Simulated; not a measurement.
Worked example: correlation energy of HC–B–P, quartet

Geometry: displaced at random from a stationary point.

```xyz
4

C     0.0646    0.0237    0.8720
B    -0.1003    0.0321   -0.5042
P    -0.0237   -0.0003   -2.3320
H     0.0594   -0.0556    1.9641
```

Basis cc-pVDZ. Correlated methods freeze the noble-gas cores, which leaves 13 electrons in 44 orbitals. R marks a restricted (for open shells ROHF) determinant, U an unrestricted one.

Full CI isn't at hand for all of this; UCCSDT(Q) serves as the reference, and is uncertain by the last step of the cluster series or more.

Unrestricted rows (U) aren't spin-pure: their determinants' ⟨S²⟩ exceeds S(S+1) by up to 0.23, so they mix in states of higher spin.

UCCSD has a T1 diagnostic of 0.039 and a largest doubles amplitude of 0.08.

Runs differ by some tens of microhartree through their thresholds and, for an open shell, their frozen cores, so steps under 0.03 kcal/mol mean nothing.

```csv
level,total energy (hartree)
UHF,-403.758257
UMP2,-403.991400
UCCSD,-404.039578
UCCSD(T),-404.050254
UCCSDT,-404.052318
UCCSDT(Q),-404.053182
```

What is the correlation energy at UCCSDT(Q), and what share of it do UMP2 and UCCSDT recover?

E(corr) = -404.053182 − (-403.758257) = -0.294925 hartree = -8.025 eV. UMP2: -0.233143 / -0.294925 = 79.05 %. UCCSDT: -0.294061 / -0.294925 = 99.71 %.

By how many kcal/mol does UCCSD(T) miss UCCSDT(Q) (1 hartree = 627.509 kcal/mol), and which steps make up the rest?

-404.050254 − (-404.053182) = 0.002928 hartree = 1.84 kcal/mol. Steps: UCCSDT − UCCSD(T) = -1.30, UCCSDT(Q) − UCCSDT = -0.54 kcal/mol. Differences between like states or geometries often cancel part of this.

Time and hardware: 116 of the runs behind this (inputs of 4 atoms) needed 0.6 s to 3.6 min of wall time each (median 11 s), on one thread of Arm Neoverse V1. Of these: CCSD(T)/cc-pVDZ (14 runs), 2.5 to 25 s each; CCSDT(Q)/cc-pVDZ (13 runs), 37 s to 3.6 min each. Launch command: `dft run in.yaml --threads 1 --pin off --events-out ev --progress --plain --max-ram 2393MiB`. The times give a sense of scale, and aren't a controlled comparison. The hosts were shared, and the program was a development build.
